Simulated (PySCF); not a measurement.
Bonding in `C1CPCCP1`

Species: C4H10P2.
Numbering: `[CH2:1]1[CH2:2][PH:3][CH2:4][CH2:5][PH:6]1` (hydrogens: H7, H8 on C1; H9, H10 on C2; H11 on P3; H12, H13 on C4; H14, H15 on C5; H16 on P6)

Structure used (GFN2-xTB), in Å, numbered top down from 1:
```
atom  x, y, z in Å
C1     1.5426   -0.4281   -0.0836
C2     1.2110    1.0448    0.1149
P3    -0.3596    1.6429   -0.6792
C4    -1.5434    0.4293    0.0827
C5    -1.2122   -1.0435   -0.1166
P6     0.3584   -1.6419    0.6768
H7     1.6014   -0.6678   -1.1512
H8     2.5264   -0.6411    0.3489
H9     1.1373    1.2817    1.1822
H10    2.0207    1.6581   -0.2959
H11   -0.1840    0.9193   -1.8687
H12   -1.6011    0.6690    1.1503
H13   -2.5278    0.6421   -0.3487
H14   -1.1389   -1.2794   -1.1841
H15   -2.0215   -1.6577    0.2940
H16    0.1830   -0.9190    1.8667
```

Bond orders from the PBE0/pcSseg-1 density (PySCF). Geometry: GFN2-xTB, one conformer, isolated molecule.

Problem. Where do the orders between heavy atoms depart from those drawn in the SMILES?

Solution. The largest departure is 0.021, at C2–P3 (drawn single, 0.979), P3–C4 (drawn single, 0.979), C5–P6 (drawn single, 0.979) and P6–C1 (drawn single, 0.979).

Problem. Set the Mayer orders of the bonds between heavy atoms beside their lengths.

Solution. 
| bond | drawn as | length (Å) | Mayer order |
| --- | --- | --- | --- |
| C1–C2 | single | 1.523 | 1.006 |
| C2–P3 | single | 1.859 | 0.979 |
| P3–C4 | single | 1.859 | 0.979 |
| C4–C5 | single | 1.523 | 1.006 |
| C5–P6 | single | 1.859 | 0.979 |
| P6–C1 | single | 1.858 | 0.979 |

Problem. And the bonds to hydrogen?

Solution. C–H: 0.94 (8 bonds); H–P: 0.93 (2 bonds).

Problem. Sum the orders of all bonds at each heavy atom with more than one neighbour and set the sums beside the valence in the SMILES.

Solution. C1 3.865 (drawn 4), C2 3.865 (drawn 4), P3 2.891 (drawn 3), C4 3.865 (drawn 4), C5 3.865 (drawn 4), P6 2.891 (drawn 3). Orders between atoms that aren't bonded are not in these sums.

For a closed shell the Mayer order of atoms A and B is Σ (PS)μν (PS)νμ over the basis functions μ on A and ν on B, with P the density and S the overlap matrix.

These values come from a run that also computed NMR shieldings. On an Arm Neoverse V2 with one thread, no GPU (shared host), this took 24 s wall (grids of density and orbitals included).
